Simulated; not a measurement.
# C3H2S: vertical spin-state energies

Which spin state of C3H2S lies lowest at this geometry? A script is to give vertical spin-state energies; the system is C3H2S. SMILES: C#CC=S.

Program: the Python package of the program. Level of theory: r2SCAN0/6-31G*. These are calculated values, not measurements.

## 1. The system

Bond lengths: C1–C2 1.177 Å, C2–C3 1.433 Å, C3–S4 1.578 Å, C1–H5 1.105 Å, C3–H6 1.131 Å. Angles: C1–C2–C3 177.7°, C2–C1–H5 173.8°, C2–C3–S4 119.3°, C2–C3–H6 114.9°, S4–C3–H6 125.8°.

The script holds or builds the structure itself.

## 2. Script

Contents of run_spin.py:

```python
import logging
import sys
import warnings

import dft
from ase import Atoms

logging.basicConfig(stream=sys.stdout, format="%(name)s: %(message)s")
log = logging.getLogger("dft_job")
log.setLevel(logging.INFO)

BASIS = "6-31G*"
XC = "r2scan0"

warnings.simplefilter("ignore", dft.DeckWarning)

atoms = Atoms(["C", "C", "C", "S", "H", "H"], positions=[
    (0.3766, 0.9514, -1.1338),
    (0.1073, 0.2428, -0.2337),
    (-0.1699, -0.6456, 0.8554),
    (-1.2924, -1.7426, 0.6894),
    (0.5153, 1.6508, -1.9779),
    (0.5051, -0.5207, 1.7545),
])
c3h2s = dft.Crystal.molecule_from_ase(atoms)

calculation = c3h2s.calculation().basis(gaussian=BASIS).functional(XC)
found = {}
for unpaired in [0, 2]:
    summary = calculation.spin("collinear", total=unpaired).run(threads=1).report
    s = unpaired / 2
    found[unpaired] = summary["free_energy_ev"]
    log.info(f"2S+1 = {unpaired + 1}: E = {found[unpaired]:.5f} eV, <S^2> = {abs(summary['mean_field']['state']['spin_squared']):.3f} (pure state {s * (s + 1):.2f})")
lowest = min(found, key=found.get)
for unpaired, e in found.items():
    log.info(f"multiplicity {unpaired + 1}: {23.060548 * (e - found[lowest]):.1f} kcal/mol above the lowest")
```

## 3. What the engine is handed

The engine receives this input (first run):

```yaml
crystal:
  periodic: [false, false, false]
  atoms:
    - { symbol: C, position_ang: [0.3766, 0.9514, -1.1338] }
    - { symbol: C, position_ang: [0.1073, 0.2428, -0.2337] }
    - { symbol: C, position_ang: [-0.1699, -0.6456, 0.8554] }
    - { symbol: S, position_ang: [-1.2924, -1.7426, 0.6894] }
    - { symbol: H, position_ang: [0.5153, 1.6508, -1.9779] }
    - { symbol: H, position_ang: [0.5051, -0.5207, 1.7545] }
basis:
  gaussian:
    orbitals: "6-31G*"
hamiltonian:
  xc: r2scan0
magnetization:
  spin_polarized: true
  initial_magnetization: 0.0
```

## 4. Launch

Command:

```sh
$ python run_spin.py
```

What it wrote:

```text
dft_job: 2S+1 = 1: E = -13971.97779 eV, <S^2> = 0.000 (pure state 0.00)
dft_job: 2S+1 = 3: E = -13970.39116 eV, <S^2> = 2.026 (pure state 2.00)
dft_job: multiplicity 1: 0.0 kcal/mol above the lowest
dft_job: multiplicity 3: 36.6 kcal/mol above the lowest
```

It took 13 s on 1 thread of Arm Neoverse V2, shared host; peak memory 0.26 GiB.

## 5. Inputs of later runs

The engine's inputs for the other runs:

Run 2, against run 1:

```diff
@@ -17 +17 @@
-  initial_magnetization: 0.0
+  initial_magnetization: 2.0
```

## 6. Run by run

From the records of these 2 runs:

```tsv
run	2S+1	energy from run 1 (eV)	<S²>	SCF cycles	CPU time (s)
1	1	0.0000	0.00	26	6.6
2	3	1.5866	2.03	32	6.3
```

## 7. Results

| quantity | value |
| --- | --- |
| runs compared | 2 |
| lowest | run 1 (2S+1 = 1) |
| next above it by | 1.587 eV |

**Reading.** In order: multiplicity 1 (+0.00 eV) and multiplicity 3 (+1.59 eV), all at the one geometry. The geometry is a force-field or estimated start, not a minimum of this method, and the basis set is short of its limit. All parts are taken at fixed geometry, without zero-point energy.
